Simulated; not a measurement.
The S1–H2 bond of SH is stretched (multiplicity 2).


Frozen-core correlation.

Programs: an electronic-structure code (Gaussian orbitals). Each number belongs to the level named beside it.

Energies above the point at 1.347 Å (the B3LYP-D3(BJ) bond length), FCI/cc-pV(D+d)Z (kcal/mol): 7.76 at 1.213 Å; 3.98 at 1.482 Å; 79.63 at 5.389 Å.

Q: Take the last value as the depth D of a Morse curve D(1 − e^(−a(R − R₀)))², fit a and R₀ to the two near points, and test it at 1.819 and 2.358 Å.

A: 
With D = 79.6, both near points (counted from the curve's value at 1.347 Å) are met by a = 1.95 Å⁻¹ and R₀ = 1.352 Å, so k = 2Da² = 607 kcal/(mol Å²). The curve then gives 28.5 and 58.8 kcal/mol; the level itself gives 30.6 and 65.3, so Morse is off by -2.2 and -6.4.

The program is a quantum-chemistry and plane-wave code.
